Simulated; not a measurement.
The input, for the program:

```yaml
crystal:
  periodic: [false, false, false]
  atoms:
    - {symbol: O, position_ang: [0.000000, 0.000000, -1.370973]}
    - {symbol: C, position_ang: [0.000000, 0.000000, -0.218248]}
    - {symbol: Si, position_ang: [0.000000, 0.000000, 1.589221]}
basis:
  gaussian: {orbitals: 6-31G}
correlation: {method: fic_mrcisd_q_relaxed, electrons: valence, active_space: {window: {electrons: 4, orbitals: 4}}}
scf: {lower_state_search: light}
```

```sh
$ dft run in.yaml --threads 1 --pin off --events-out ev --progress --plain --max-ram 2393MiB
```

Output:

```
343 factors; integrals over basis functions are off by at most 1.9e-4 eV
mean field evaluation 1: about -10922.5749 eV, gradient 2.6e1 eV
mean field evaluation 2: about -10922.5883 eV, gradient 2.6e1 eV
mean field evaluation 4: about -10924.2217 eV, gradient 2.1e0 eV
mean field evaluation 8: about -10924.2516 eV, gradient 1.0e-3 eV
mean field evaluation 16: about -10924.2573 eV, gradient 3.8e-3 eV
mean field evaluation 32: about -10924.2312 eV, gradient 5.3e-1 eV
mean field -10924.25160299 eV, -401.4588416862 hartree, gradient 2.4e-6 eV, S^2 0.000000; 1 other end points of the search recorded, 0 dependent functions left out; unrestricted orbitals would lower it
reference -10924.25160299 eV, -401.4588416862 hartree; 14, 14 occupied and 17, 17 virtual orbitals, 343 factors
state -10926.34557498 eV, -401.5357937377 hartree
contracted CI cycle   1: correlation 0.00000000 eV, 0.0000000000 hartree, residual 1.88e1 eV
contracted CI cycle   2: correlation -4.57302036 eV, -0.1680553986 hartree, residual 4.18e0 eV
contracted CI cycle   3: correlation -4.85453228 eV, -0.1784007709 hartree, residual 2.07e0 eV
contracted CI cycle   4: correlation -4.92059933 eV, -0.1808286901 hartree, residual 1.13e0 eV
...
state -10926.34557498 eV, -401.5357937377 hartree; corrected -10931.82287448 eV, -401.7370807816 hartree
state -10925.26807912 eV, -401.4961964950 hartree
...
contracted CI cycle   2: correlation -5.52712646 eV, -0.2031181508 hartree, residual 4.04e0 eV
contracted CI cycle   3: correlation -5.82864209 eV, -0.2141986460 hartree, residual 1.61e0 eV
contracted CI cycle   4: correlation -5.87177456 eV, -0.2157837352 hartree, residual 5.37e-1 eV
contracted CI cycle   5: correlation -5.87756211 eV, -0.2159964236 hartree, residual 1.88e-1 eV
contracted CI cycle   6: correlation -5.87821234 eV, -0.2160203192 hartree, residual 6.13e-2 eV
contracted CI cycle   7: correlation -5.87829097 eV, -0.2160232086 hartree, residual 2.15e-2 eV
contracted CI cycle   8: correlation -5.87830214 eV, -0.2160236191 hartree, residual 9.75e-3 eV
contracted CI cycle   9: correlation -5.87830459 eV, -0.2160237091 hartree, residual 4.83e-3 eV
contracted CI cycle  10: correlation -5.87830529 eV, -0.2160237348 hartree, residual 2.51e-3 eV
contracted CI cycle  11: correlation -5.87830546 eV, -0.2160237412 hartree, residual 1.23e-3 eV
state -10925.26807912 eV, -401.4961964950 hartree; corrected -10931.72216026 eV, -401.7333796021 hartree
state -10926.34557498 eV, -401.5357937377 hartree; corrected -10931.82287448 eV, -401.7370807816 hartree
Total energy: -10931.82287448 eV, -401.7370807816 hartree
```

Natural occupations: 1.9615 1.9339 0.0665 0.0381.

Ran on 1 thread of Arm Neoverse V1, shared host: 1.6 s wall, 0.16 GiB peak host memory.
